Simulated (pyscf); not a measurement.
# 1,1-elimination: `[OH][Si]([OH])([OH])[O][CH]([F])[F]` → `[OH][Si]([OH])([OH])[OH]` + `[F][C][F]` [singlet]

Gas phase, singlet surface, charge 0. Bonds broken: O5–C11, H9–C11. Bonds formed: O5–H9. Optimised with ωB97X-D3(BJ)/def2-SVP in PySCF.

Transition state (Å):

```xyz
12

O      2.2858    -0.0218     1.0830
Si     0.6403    -0.1970     0.9883
O      0.3234    -1.7640     1.4116
O     -0.2167     0.7574     2.0365
O      0.1382     0.2485    -0.5163
H      2.6552     0.6397     0.4893
H      1.0158    -2.3925     1.1836
H     -0.2803     0.4327     2.9401
H     -0.7690     1.1578    -0.5716
F     -2.0057     0.0467    -1.9801
C     -1.8081     0.5723    -0.8225
F     -2.4537    -0.0947     0.0707
```

One imaginary mode, 1471i cm⁻¹; descent along it reached the two sides named, in the forms told below.

| bond | change | reactant side (Å) | saddle | product side |
|---|---|---|---|---|
| O5–C11 | breaks | 1.358 | 1.997 | 3.0 |
| H9–C11 | breaks | 1.104 | 1.219 | 2.245 |
| O5–H9 | forms | 2.057 | 1.286 | 0.970 |

Electronic energies relative to the reactant's lowest minimum found (eV):

```
level                   barrier  reaction energy  reverse barrier
----------------------  -------  ---------------  ---------------
ωB97X-D3(BJ)/def2-TZVP     3.65            +2.65             1.00
PBE/def2-TZVP              3.09            +2.57             0.51
r²SCAN/def2-TZVP           3.32            +2.75             0.56
B3LYP-D3(BJ)/def2-TZVP     3.40            +2.60             0.80
PBE0-D3(BJ)/def2-TZVP      3.52            +2.79             0.73
M06-2X/def2-TZVP           3.75            +2.73             1.02
ωB97M-D3(BJ)/def2-TZVP     3.54            +2.50             1.03
HF/def2-TZVP               4.23            +2.33             1.90
```

With ωB97M-D3(BJ)/def2-TZVP energies and thermal terms (ideal gas, 1 atm, RRHO with modes under 100 cm⁻¹ raised to 100, one conformer, R ln 2 for chiral ones without a mode under 150 cm⁻¹), in eV:

```csv
T (K),ΔH‡,ΔG‡,ΔH,ΔG
298,3.37,3.33,+2.35,+1.82
600,3.37,3.30,+2.35,+1.29
900,3.37,3.26,+2.32,+0.76
1200,3.36,3.23,+2.29,+0.24
```

On the product side the descent ends in a complex (not fully relaxed), 0.18 eV under the separated species and 1.18 eV under the saddle at ωB97X-D3(BJ)/def2-TZVP. The same reactants have a lower exit, to O=CH–F + HO–Si(OH)(OH)–F (barrier +1.39 eV at ωB97M-D3(BJ), against +3.54 eV here). This is the saddle that the search found; another between the same sides may lie lower.
